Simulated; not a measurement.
Consider the isomerisation: `Cc1ccccn1` → `Cc1cccnc1`.

Calculated with an electronic-structure code (gas phase, PBE0-D4/def2-TZVP geometries, no zero-point term in ΔE). CCSD(T)/CBS adds triple-zeta CCSD(T) − MP2 to the extrapolated MP2 energy (def2 sets, frozen cores). DFT in def2-TZVPP.

`Cc1ccccn1`:

```xyz
14

C     1.633    0.203    1.483
C     0.550   -0.001    0.472
C    -0.327    1.023    0.124
C    -1.312    0.780   -0.818
C    -1.394   -0.479   -1.387
C    -0.477   -1.437   -0.978
N     0.470   -1.214   -0.077
H     1.628    1.218    1.881
H     1.513   -0.501    2.309
H     2.608    0.006    1.033
H    -0.233    1.997    0.590
H    -2.005    1.563   -1.103
H    -2.146   -0.719   -2.128
H    -0.507   -2.438   -1.400
```

`Cc1cccnc1`:

```xyz
14

C     0.637    1.649    1.095
C     0.115    0.505    0.285
C     0.794   -0.705    0.198
C     0.265   -1.730   -0.565
C    -0.936   -1.513   -1.225
N    -1.603   -0.368   -1.158
C    -1.080    0.604   -0.420
H     1.622    1.967    0.743
H     0.743    1.373    2.148
H    -0.033    2.508    1.040
H     1.732   -0.842    0.728
H     0.772   -2.683   -0.651
H    -1.380   -2.296   -1.834
H    -1.647    1.532   -0.383
```

```csv
level,ΔE (eV)
B97M-V,0.08
PBE0-D4,0.07
BHLYP-D4,0.09
BHLYP,0.09
MP2/def2-SVP,0.06
CCSD(T)/def2-SVP,0.07
HF/def2-QZVPP,0.11
CCSD/CBS(def2),0.08
```

Problem. What does CCSD(T)/CBS give? (Estimate.)

Solution. The program gave: +0.08 eV. The listed levels differ from it by 0.00, -0.01, 0.01, 0.01, -0.02, -0.01, 0.03, 0.00 eV.

Largest T1 diagnostic among the species: 0.012.

Leaving LDA and LC-ωPBE aside and taking each functional with its dispersion term where it has one, the values, not all of them listed here, spread over 0.02 eV, from revPBE-D4 to BHLYP-D4. In def2-TZVPP, CCSD(T) changes the Hartree–Fock value by −0.03 eV (the triples alone add −0.00 eV) and MP2 changes it by −0.05 eV.

CCSD(T)/CBS has its own doubt, a few kJ/mol and more with outer-core shells, so smaller differences from it don't rank the levels.

Wall times of runs on species here (14 atoms): CCSD(T)/def2-SVP single point (2 runs), 4 to 15 s each; PBE0-D4/def2-TZVPP single point (2 runs), 3.5 to 16 s each; BHLYP-D4/def2-TZVPP single point (2 runs), 4.2 to 17 s each; B97M-V/def2-TZVPP single point (2 runs), 7 to 17 s each; CCSD(T)/def2-TZVPP single point (2 runs), 12 to 23 s each; PBE0-D4/def2-TZVP relaxation (2 runs), 67 s to 3.8 min each. They ran on one NVIDIA H100 GPU, with 2 threads of AMD EPYC 7R13. The hosts and some GPUs were shared, so the times are rough. The program was a development build.
